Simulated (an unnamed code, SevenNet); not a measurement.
For tetragonal perovskite KNbO₃ (high-temperature phase), the machine-learned potential SevenNet-l3i5 (trained on PBE and PBE+U data) gives:

```
Quantity              Result
-------------------  -------
lattice parameter a  4.030 Å
lattice parameter c  4.206 Å
```

What does PBE0 in the unnamed code (PAW) give for the same quantities?


- lattice constant a: 3.954 Å (falls by 1.9 %)
- lattice parameter c: 4.145 Å (shrinks by 1.5 %)

Changes are worked out from the printed values.

Unless a cell is named, each level is at its own relaxed cell (SevenNet-l3i5 13.66, PBE0 12.96 Å³/atom).

Caveats: the relaxation could not lower the start's symmetry, so the cell can be a saddle point above a distorted one (SevenNet-l3i5, PBE0). The unnamed code's density-functional and Hartree–Fock values are scalar-relativistic unless marked +SOC, with PAW data made under PBE.

The unnamed code is a quantum-chemistry and plane-wave program.
